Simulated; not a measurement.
# FHMgS: the cost of one run

All numbers are computed with an electronic-structure code through its Python package. Level of theory: Hartree-Fock/def2-SVP.

## 1. The system

Bond lengths: F1–Mg2 1.951 Å, Mg2–S3 2.437 Å, S3–H4 1.493 Å. Angles: F1–Mg2–S3 178.6°, Mg2–S3–H4 92.4°.

The script holds or builds the structure itself.

## 2. The script

relaxed_scan_fhmgs.py reads:

```python
"""Relaxed scan of one distance in FHMgS."""

import dft as az
from ase import Atoms
import numpy as np

BASIS = "def2-SVP"
FUNCTIONAL = "hf"


def main() -> None:
    atoms = Atoms(["F", "Mg", "S", "H"], positions=[
        (-1.2518, 0.4135, 2.3627),
        (-0.5666, 0.2423, 0.5439),
        (0.32, -0.0183, -1.7115),
        (1.5539, -0.6978, -1.2153),
    ])
    system = az.Crystal.molecule_from_ase(atoms)

    model = (
        system.calculation()
        .basis(gaussian=BASIS)
        .functional(FUNCTIONAL)
    )
    symbols = [site.symbol for site in system.cartesian_sites]
    pairs = [(0, 1), (1, 2), (2, 3)]
    print("held (A)   E (eV)        ", "  ".join(f"{symbols[i]}{i}-{symbols[j]}{j}" for i, j in pairs))
    for length in [2.24, 2.44, 2.63, 2.92, 3.29]:
        summary = model.relax(constraints=[az.DistanceConstraint((1, 2), at=length)], force_tolerance=0.02, max_steps=60).run().report
        xyz = np.array(summary["positions_ang"])
        print(f"{length:6.2f} {summary['free_energy_ev']:14.5f}  ", "  ".join(f"{np.linalg.norm(xyz[i] - xyz[j]):.3f}" for i, j in pairs))


if __name__ == "__main__":
    main()
```

## 3. The input behind the calls

The package turns the script's settings into the engine's input (first run):

```yaml
crystal:
  periodic: [false, false, false]
  atoms:
    - { symbol: F, position_ang: [-1.2518, 0.4135, 2.3627] }
    - { symbol: Mg, position_ang: [-0.5666, 0.2423, 0.5439] }
    - { symbol: S, position_ang: [0.32, -0.0183, -1.7115] }
    - { symbol: H, position_ang: [1.5539, -0.6978, -1.2153] }
basis:
  gaussian:
    orbitals: def2-SVP
hamiltonian:
  xc: hf
relax:
  f_tol: 0.02
  max_steps: 60
  constraints:
    - { distance: [1, 2], at: 2.24 }
```

## 4. The run

Command:

```sh
$ python relaxed_scan_fhmgs.py
```

Q: Estimate wall time and peak memory on 1 thread of Arm Neoverse V2, shared host.

About 22 s, with a peak of 0.18 GiB.
